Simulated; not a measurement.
Zr₃Re: from a trial structure to a relaxed crystal

Computed with DFT PBE, scalar-relativistic, plane waves, PAW. Cutoff 420 eV, Γ-centred k mesh, Gaussian smearing, no spin polarisation in the final step.

The start puts Zr₃Re on the A15 structure type (Pm-3n, No. 223), with Re in place of Si, Zr in place of Cr, at a guessed volume.

```
CELL_PARAMETERS angstrom
5.07586 0.00000 0.00000
0.00000 5.07586 0.00000
0.00000 0.00000 5.07586
ATOMIC_POSITIONS crystal
Zr 0.00000 0.50000 0.25000
Zr 0.00000 0.50000 0.75000
Zr 0.25000 0.00000 0.50000
Zr 0.75000 0.00000 0.50000
Zr 0.50000 0.75000 0.00000
Zr 0.50000 0.25000 0.00000
Re 0.00000 0.00000 0.00000
Re 0.50000 0.50000 0.50000
```

Cell and atoms relax at zero pressure; the relaxation can't lower the symmetry of the start. After a coarse first stage the cell is made exact in the group found at 0.06 Å.

Formation energies are uncorrected and refer to the elements' standard structures at the same level.

Question: What does it relax into?

Answer: It keeps Pm-3n (No. 223). The result has the A15 structure. Conventional cell: a = 5.438 Å. Zr has 2 Zr at 2.72 Å, 4 Re at 3.04 Å and 8 Zr at 3.33 Å; around Re lie 12 Zr at 3.04 Å.

```
Zr Re
1.0
     5.43846    0.00000    0.00000
     0.00000    5.43846    0.00000
     0.00000    0.00000    5.43846
Zr Re
6 2
Direct
  0.00000 0.50000 0.25000
  0.00000 0.50000 0.75000
  0.25000 0.00000 0.50000
  0.75000 0.00000 0.50000
  0.50000 0.75000 0.00000
  0.50000 0.25000 0.00000
  0.00000 0.00000 0.00000
  0.50000 0.50000 0.50000
```

Question: What are its volume, energy, density and gap?

Answer: The volume per atom is 20.11 Å³. The density is 9.50 g/cm³. The energy over the elements is 0.01 eV/atom and the gap on the 8×8×8 mesh is 0 eV (a metal).

The final run used a 8×8×8 mesh on its 8-atom cell and 0.10 eV smearing. The k mesh leaves about 4 meV/atom of noise in metals. Spin–orbit coupling is left out. A structure relaxed within its symmetry needn't be a true minimum.

Cost: 3 runs of about 1.2 core-minutes in all, on Intel Xeon 6975P-C (Granite Rapids) (shared hosts).